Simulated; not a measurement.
Born–Oppenheimer molecular dynamics of CH₆Si (8 atoms, charge 0, multiplicity 1). It starts at the highest image of a converged band. Of that band: Neighbouring images differ by up to 1.5 eV, so the band resolves the path poorly. A vibrational analysis at the climbing image gives one clearly imaginary mode, 1189i cm⁻¹: a first-order saddle point.

Level of theory: RKS B3LYP-D4/def2-SVP.

| Property | Result |
| --- | --- |
| ensemble | NVE (velocity Verlet) |
| time step | 0.5 fs |
| steps asked | 200 |
| starting velocities drawn for | 100 K |
| seed | 3267 |

First frame:

```xyz
8
Properties=species:S:1:pos:R:3
Si 0.263 0.015 -0.492
C 1.007 -0.001 1.709
H 0.051 -0.280 2.164
H 1.783 -0.733 1.966
H 1.308 1.017 1.985
H 1.589 -0.008 0.246
H -0.558 1.204 -0.111
H -0.541 -1.214 -0.204
```

Task: What does the run give?

Result: The run went to its last step.

```yaml
steps_done: 200
time_covered: 100 fs
mean_temperature_over_the_second_half: 904 K
spread_of_the_potential_energy_over_the_second_half: 7.2 meV per atom
mean_potential_energy_of_the_second_half_above_the_start: -78.0 meV per atom
```

The conserved energy stayed within 0.49 meV per atom of its start (net change -0.052 meV per atom), so the integration is sound. The kinetic energy rose, since the run started high on the potential surface and went downhill. It ends in pieces (CH4 + H2Si), so much of that is their flight and rotation, not heat. A run of 0.1 ps of so small a system gives no equilibrium averages. The orbitals stay closed-shell, which can raise the energy where a bond breaks towards radicals; this wasn't checked here.

Task: What happens to the structure?

Result: Between its relaxed ends the band would form C2–H6 and break Si1–C2, Si1–H6. These pairs go: C2–H6 1.58 → 1.19 Å, Si1–C2 2.32 → 4.65 Å, Si1–H6 1.52 → 5.65 Å. In the last frame they stand as after the step (other bonds may differ from the relaxed reactants and products). It ends as CH4 + H2Si. Pairs count as bonded within 1.25 times the sum of covalent radii (0.12 Å more for H–H). This is one draw of velocities; another would differ in detail.

Task: How do temperature and energy run in time?

Result: 
```tsv
time (fs)	T (K)	potential energy less start (eV)	conserved less start (meV/atom)
0	100	0.000	0.00
5	69	0.024	0.02
10	180	-0.062	0.06
15	536	-0.340	-0.29
20	796	-0.541	-0.15
25	795	-0.539	0.05
30	850	-0.579	0.32
35	839	-0.572	0.12
40	1005	-0.703	-0.15
45	966	-0.671	0.00
50	1139	-0.809	-0.44
55	1040	-0.730	-0.20
60	1028	-0.722	-0.27
65	1015	-0.713	-0.36
70	919	-0.636	-0.05
75	915	-0.634	-0.25
80	871	-0.598	-0.03
85	831	-0.567	-0.01
90	849	-0.582	-0.09
95	849	-0.581	0.04
100	810	-0.551	-0.05
```

Run time: 2.5 min on 1 thread of Intel(R) Xeon(R) 6975P-C (Granite Rapids), with other jobs on the host, peak memory 0.12 GiB.
